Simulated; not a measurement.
Solid ammonia, treated with revPBE (PAW).

Numerical settings: plane-wave cutoff 520 eV, 8×8×8 k mesh, Fermi–Dirac smearing 0.01 eV, scalar-relativistic PAW data made under PBE.

Properties against volume:

Shape and atoms are relaxed at each volume.

```json
[
 {"V (Å³/atom)": "10.861", "P (GPa)": "0.12", "direct gap at Γ (eV)": "4.314"},
 {"V (Å³/atom)": "11.087", "P (GPa)": "0.07", "direct gap at Γ (eV)": "4.297"},
 {"V (Å³/atom)": "11.313", "P (GPa)": "0.01", "direct gap at Γ (eV)": "4.283"},
 {"V (Å³/atom)": "11.539", "P (GPa)": "-0.03", "direct gap at Γ (eV)": "4.270"},
 {"V (Å³/atom)": "11.766", "P (GPa)": "-0.07", "direct gap at Γ (eV)": "4.257"}
]
```

A straight line through the gaps at Γ against ln V gives a volume deformation potential dE_g(Γ)/d ln V of -0.7 eV: the gap at Γ widens under compression.

Note: for a layered or molecular solid the relaxed cell lies over 5 % above the published volume, where the minimum can be shallow; the cell comes from a level without a dispersion term, which matters for the spacing of layers, chains or molecules; the bulk modulus comes from volumes at which shape and atoms were relaxed.
